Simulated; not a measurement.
1T (CdI2-type) PdTe₂, treated with rVV10 (PAW).

Settings: plane-wave cutoff 520 eV, 18×18×12 k mesh (along the axes of the cell as run), Fermi–Dirac smearing 0.05 eV, scalar-relativistic PAW data made under PBE.

Shape and atoms are relaxed at each volume.

Pressure at four volumes; x = ln(V/26.132 Å³). One pressure is withheld.

```csv
V (Å³/atom),x,P (GPa)
25.086,-0.0409,2.56
26.132,0.0000,0.00
26.654,0.0198,-1.00
27.177,0.0392,?
```

Pass a parabola P(x) through the three rows shown, estimate the bulk modulus and its pressure derivative near zero pressure, and predict the withheld pressure.

Slopes between the rows: (0.00 − (2.56))/(0.0000 − (-0.0409)) = -62.59 and (-1.00 − (0.00))/(0.0198 − (0.0000)) = -50.51 GPa. Their difference over the span 0.0607 is c = 12.08/0.0607 = 199.0 GPa, so P(x) = 2.56 + (-62.59)(x − (-0.0409)) + 199.0 (x − (-0.0409))(x − (0.0000)). At the middle row B = −dP/dx = −[-62.59 + 199.0 × 0.0409] = 54.5 GPa, and B′ = dB/dP = 2c/B = 7.3. At x = 0.0392 the parabola gives -1.83 GPa; the run gives -1.84 GPa. The Birch–Murnaghan fit to the energies at all volumes has B0 = 54.3 GPa and B′ = 7.4.

Note: the equilibrium volume, 26.13 Å³/atom, lies well above the 23.90 Å³/atom of the published cell; the bulk modulus comes from volumes at which shape and atoms were relaxed.

Spin–orbit coupling is not included; it can open a gap where bands touch, and shift volumes and moduli.
